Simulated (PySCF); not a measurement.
Cartesian coordinates in Å; atom numbers follow the order of the lines, from 1:
```xyz
10

O     2.249    0.705   -0.541
C     1.133    0.357   -0.268
C    -0.032    1.207    0.129
C    -1.084    0.422    0.335
C    -0.683   -0.997    0.086
O    -1.359   -1.987    0.163
N     0.657   -0.943   -0.261
H     0.049    2.281    0.212
H    -2.088    0.686    0.632
H     1.209   -1.748   -0.507
```

Computed data (PySCF): GIAO B97-2/pcSseg-2 shieldings, coordinates at the PBE0-D3(BJ)/def2-TZVP level. Non-relativistic, no solvent, averaged over atoms made equivalent by symmetry, fast rotation or ring inversion, one conformer.

Scale: 13C, 1H vs TMS; 17O against H2O; NH3 for 15N (reference shieldings calculated alike).

```
atoms  nucleus  count  δ (ppm)
O1/O6      17O      2    490.5
  H10       1H      1     6.45
C2/C5      13C      2    176.7
H8/H9       1H      2        ?
C3/C4      13C      2    142.9
   N7      15N      1        ?
```

**Question.** Fill in the missing shifts.

**Answer.** 
- H8/H9: 6.71 ppm, hydrogen on a β carbon of a C=C–C=O unit; attached to an sp2 carbon and in the plane of the double bond
- N7: 164.8 ppm, amide-type nitrogen

OH/NH shifts are gas-phase values; hydrogen bonding in solution moves them, usually downfield. Shifts are as computed. Against solution values, carbons near 30 ppm lie about +3 ppm off and those near 130 ppm about +7 ppm. Of 1211 compounds with measured shifts, 218 miss one by over three times the rms of a fit or turn the order of signals round; such compounds aren't used in these exercises. Hydrogen bonding in solution shields acid and N–H amide carbonyl oxygens by tens of ppm. The C=O carbon of an acid or of an amide with N–H lies up to 10 ppm further downfield in solution, through hydrogen bonding that the calculation lacks. Unscaled 17O shifts of doubly bonded oxygen tend to come out too high, by tens of ppm or more. Experimental scales use liquid or dissolved standards, which lie at an offset from isolated NH3 (liquid NH3: subtract about 20 ppm) and H2O (liquid H2O: subtract about 36 ppm). Unscaled 15N shifts of sp2 nitrogen come out 20 to 40 ppm too high even then.

The B97-2/pcSseg-2 NMR shielding run behind this (10 atoms in its input) needed 16 s (wall time) on 2 threads of Intel Xeon 6975P-C, with a peak memory of 1.9 GiB. The host was shared, so the time is rough.
